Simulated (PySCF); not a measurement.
Identify the unknown among the candidates.

All candidates are C3H6O2.

- Triplet: lowest triplet excitation (Tamm–Dancoff): 3.47 eV [TDA PBE0/def2-SVPD]
- Couplings: largest of the computed one-bond spin–spin couplings (means over like bonds): 13C–1H +175.0, 13C–1H +146.9 (×2), 13C–1H +146.1 (×3), 13C–13C +45.3, 17O–13C +34.9, 17O–13C +23.6, 17O–13C +22.9 Hz [B3LYP/pcJ-1, spin–dipole term left out]
- UV, first state: lowest singlet excitation: 4.08 eV (304 nm, f = 0.000) [TDDFT PBE0/def2-SVPD]
- Dipole: 2.13 D [PBE0/def2-SVPD]
- Rotational structure: rotational constants A, B, C: 14.312, 2.833, 2.604 GHz [PBE0-D3(BJ)/def2-SVP]
- Valence photoelectron: vertical ionisation energy: 9.65 eV [ΔSCF PBE0/def2-SVPD]
- 13C NMR: chemical shifts (computed TMS as zero) by class: 223.2 (1 C), 83.3 (1 C), 61.3 (1 C) ppm [GIAO CAM-B3LYP/pcSseg-2]

The electronic properties come from PySCF, for the isolated species, density fitting. Levels stand in brackets. One conformer (not necessarily the lowest) at the PBE0-D3(BJ)/def2-SVP geometry, without solvent, vibrations or thermal averaging. NMR classes are plain means over equivalent atoms (diastereotopic ones count apart unless rotation or inversion swaps them), as if these changed places fast.

Question: Which candidate is it?
A. `OC1COC1`
B. `C1COCO1`
C. `COCC=O`

Answer: C. It is `COCC=O`. Numbering: `[CH3:1][O:2][CH2:3][CH:4]=[O:5]`. Its formula, C3H6O2, gives 1 degree of unsaturation: 0 rings and 1 π bond in the structure found. 3 carbons fall into 3 classes; from least to most shielded: aldehyde carbon [C4] (223.2 ppm), sp3 carbon bound to oxygen [C3] (83.3 ppm), methoxy carbon [C1] (61.3 ppm). The couplings run between: +175.0 Hz, aldehyde carbon [C4] and its hydrogen; +146.9 Hz, sp3 carbon bound to oxygen [C3] and its hydrogen (with 1 like pair); +146.1 Hz, methoxy carbon [C1] and its hydrogen (with 2 like pairs); +45.3 Hz, sp3 carbon bound to oxygen [C3] and aldehyde carbon [C4]; +34.9 Hz, aldehyde oxygen [O5] and aldehyde carbon [C4]; +23.6 Hz, ether oxygen [O2] and methoxy carbon [C1]; +22.9 Hz, ether oxygen [O2] and sp3 carbon bound to oxygen [C3]. S1 is mainly HOMO→LUMO (weight 0.93); the largest Löwdin shares of the orbital it empties are 0.40 on the aldehyde oxygen, 0.19 on the ether oxygen, 0.14 on the aldehyde carbon and 0.11 on the sp3 carbon bound to oxygen, of the orbital it fills 0.41 on the aldehyde carbon, 0.34 on the aldehyde oxygen, 0.09 on the sp3 carbon bound to oxygen and 0.06 on the formyl hydrogen. The optimised geometry has point group C1 and is an asymmetric top.

The others, at the same levels:
- `OC1COC1` fails: its computed lowest singlet excitation is 6.87 eV (180 nm, f = 0.039) (against 4.08 eV), vertical ionisation energy is 9.88 eV (against 9.65 eV) and lowest triplet excitation (Tamm–Dancoff) is 6.64 eV (against 3.47 eV).
- `C1COCO1` fails: its computed lowest singlet excitation is 6.95 eV (178 nm, f = 0.032) (against 4.08 eV), lowest triplet excitation (Tamm–Dancoff) is 6.78 eV (against 3.47 eV) and rotational constant A is 7.872 GHz (against 14.312 GHz).

Each candidate is one conformer, not necessarily the lowest. The conformers computed, where there is a choice (atom-mapped SMILES and torsion angles):
- `[CH3:1][O:2][CH2:3][CH:4]=[O:5]`: C1–O2–C3–C4 -76°, O2–C3–C4–O5 162°
- `[OH:1][CH:2]1[CH2:3][O:4][CH2:5]1`: H–O1–C2–C3 50°

Wall times with 11 atoms in the input: B3LYP/pcJ-1 indirect spin-spin coupling, 12 s; PBE0-D3(BJ)/def2-SVP geometry optimisation (2 runs), 22 to 28 s each; CAM-B3LYP/pcSseg-2 NMR shielding, 31 s; TDDFT PBE0/def2-SVPD (3 runs), 22 to 56 s each. They ran on one thread (processor not recorded). The times give a sense of scale, and aren't a controlled comparison.
